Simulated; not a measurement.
Input (LC-wPBE/def2-TZVPD):

Input:
```yaml
crystal:
  periodic: [false, false, false]
  atoms:
    - {symbol: H, position_ang: [0.02052304, 0.05589807, 2.11750821]}
    - {symbol: N, position_ang: [0.01077974, 0.06690251, 1.11378704]}
    - {symbol: C, position_ang: [0.00317751, 1.25279840, 0.37969427]}
    - {symbol: C, position_ang: [0.00382693, -1.08826299, 0.34906554]}
    - {symbol: C, position_ang: [-0.00941279, 0.75716324, -0.93856272]}
    - {symbol: C, position_ang: [-0.00908496, -0.67184965, -0.96432736]}
    - {symbol: H, position_ang: [0.00842667, -2.07957621, 0.78181971]}
    - {symbol: H, position_ang: [-0.01825489, 1.38383848, -1.82374512]}
    - {symbol: H, position_ang: [-0.01719313, -1.32757185, -1.82731044]}
basis:
  gaussian:
    orbitals: def2-TZVPD
hamiltonian:
  xc: {name: LC-wPBE}
total_charge: -1
output: {forces: true}
```

End of the output:

```
mean field evaluation 16: about -5699.4755 eV, gradient 5.3e-4 eV
mean field -5699.47545798 eV, -209.4518598377 hartree, gradient 2.5e-5 eV, S^2 0.000000; 0 other end points of the search recorded, 0 dependent functions left out
the calculation of the forces begins
reference -5699.47545799 eV, -209.4518598379 hartree; 18, 18 occupied and 203, 203 virtual orbitals, 1079 factors
Total energy: -5699.47545799 eV, -209.4518598379 hartree
Atom 0 at     0.020523     0.055898     2.117508 Å, force    -0.000401     0.016892    -0.040586 eV/Å
Atom 1 at     0.010780     0.066903     1.113787 Å, force    -0.003801    -0.025309    -0.392765 eV/Å
Atom 2 at     0.003178     1.252798     0.379694 Å, force    -0.002139    -0.704710    -0.249854 eV/Å
Atom 3 at     0.003827    -1.088263     0.349066 Å, force    -0.003594     0.671147    -0.342492 eV/Å
Atom 4 at    -0.009413     0.757163    -0.938563 Å, force     0.004306    -0.078535     0.440566 eV/Å
Atom 5 at    -0.009085    -0.671850    -0.964327 Å, force     0.005670     0.102013     0.588659 eV/Å
Atom 6 at     0.008427    -2.079576     0.781820 Å, force     0.000283    -0.002834     0.029078 eV/Å
Atom 7 at    -0.018255     1.383838    -1.823745 Å, force    -0.000163     0.016414    -0.016078 eV/Å
Atom 8 at    -0.017193    -1.327572    -1.827310 Å, force    -0.000162     0.004923    -0.016527 eV/Å
Dipole moment:     0.001245    -1.001773     0.086599 e Å
```
